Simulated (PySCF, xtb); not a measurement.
acetic acid cation (C₂H₄O₂), SMILES CC(=O)O (connectivity only; charge and spin as stated), charge +1, multiplicity 2. The values are those of a single conformer.

Harmonic wavenumbers (cm⁻¹) from xtb 6.7.1 with GFN2-xTB at its own minimum, in rising order: 141, 337, 519, 547, 635, 767, 870, 937, 1105, 1176, 1227, 1281, 1348, 1792, 2905, 2942, 2964, 3249.

Problem. What does PBE-D3(BJ)/def2-SVP in PySCF 2.14.0 give at its own minimum? (An estimate is asked for; the answer gives what the named calculation found.)

Solution. 137, 341, 443, 531, 656, 848, 897, 920, 1158, 1189, 1232, 1351, 1361, 1595, 2919, 3022, 3055, 3529. Paired by order, the mean absolute difference is 59 cm⁻¹ and the zero-point energies are 35.4 and 36.0 kcal/mol.
